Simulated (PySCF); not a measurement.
FLi, triplet, at the geometry of the source list (a higher spin typed on purpose: for a closed-shell molecule this is an excited state).

Input for PySCF:
```python
from pyscf import gto, scf, dft

mol = gto.M(
    atom='''
Li   -0.40640000   -0.33510000   -0.54900000
F     0.40640000    0.33510000    0.54900000
''',
    basis='sto-3g',
    spin=2,
    verbose=4,
)

mf = dft.UKS(mol)
mf.xc = 'pbe'
mf.kernel()
mf.analyze()
```

Question: What does this run give for the nuclear repulsion energy, dipole moment, <S^2>?

Answer: 
```json
{
  "nuclear_repulsion_energy": "9.3897 Eh",
  "dipole_moment": "3.73 D",
  "<S^2>": "2.000"
}
```

These values belong to the state on which the SCF converged, which isn't shown to be the lowest.
